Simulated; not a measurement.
# How the band gap of antifluorite Na2Se moves with the method

No measured gap is used here.

```csv
level (code),value (eV),cell (Å³/atom)
LDA,1.82 (direct),26.47
PBE,[?],26.47
rVV10,1.82,26.34
r²SCAN,[?],26.47
r²SCAN0,3.91 (direct),26.47
Hartree–Fock,8.50 (direct),27.85
```

### Question
What belongs in the gaps?

### Answer

- PBE, value (eV): 2.04 (direct)
- r²SCAN, value (eV): 2.61 (direct)

Computed values are for a static lattice. Levels without +SOC have no spin–orbit coupling; where heavier elements are present it shifts gaps, mostly down, and can invert bands.  rVV10: the gap is read on the k mesh or supercell of the run alone and can be too large. Values are at the measured cell; rVV10 at the level's own equilibrium cell; Hartree–Fock at the level's own equilibrium cell. Cutoffs and k meshes differ between the levels. The program's density-functional and Hartree–Fock values are scalar-relativistic unless marked +SOC, with PAW data made under PBE.
